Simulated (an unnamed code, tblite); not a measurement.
Elastic constant C33 (GPa) of solids drawn from the class of tetrahedrally bonded semiconductors and semimetals, at two levels: GFN1-xTB tight binding with its D3(BJ) term, in tblite, supercell at the zone centre, Fermi filling at 1000 K (free energies), no spin polarisation (tblite), and r²SCAN (plane waves, PAW; the unnamed code).

```json
[
 {"solid": "wurtzite CdS", "GFN1-xTB": "56.2", "r²SCAN": "92.6", "shift (%)": "+65"},
 {"solid": "wurtzite AlN", "GFN1-xTB": "179", "r²SCAN": "385", "shift (%)": "+115"},
 {"solid": "2H-SiC", "GFN1-xTB": "468", "r²SCAN": "575", "shift (%)": "+23"},
 {"solid": "wurtzite BN (high-pressure phase)", "GFN1-xTB": "1041", "r²SCAN": "1064", "shift (%)": "+2.2"},
 {"solid": "wurtzite ZnO", "GFN1-xTB": "58.3", "r²SCAN": "221", "shift (%)": "+279"},
 {"solid": "wurtzite GaN", "GFN1-xTB": "194", "r²SCAN": "401", "shift (%)": "+107"}
]
```

The shifts run from +2.2 % to +279 %, with a median of +86 %.

Over all 6 rows r²SCAN is the larger in 6.

The unnamed code's runs of these crystals have no spin polarisation.

Each level is taken at its own relaxed cell. Caveats: the method was fitted mainly to molecules (GFN1-xTB: wurtzite CdS, wurtzite AlN, 2H-SiC, wurtzite BN, wurtzite ZnO, wurtzite GaN); the relaxed volume lies over a fifth above that of r²SCAN (GFN1-xTB: wurtzite AlN, wurtzite ZnO); the run uses a supercell at the zone centre in place of a k mesh (GFN1-xTB: wurtzite CdS, wurtzite AlN, 2H-SiC, wurtzite BN, wurtzite ZnO, wurtzite GaN). The unnamed code's density-functional and Hartree–Fock values are scalar-relativistic unless marked +SOC, with PAW data made under PBE.
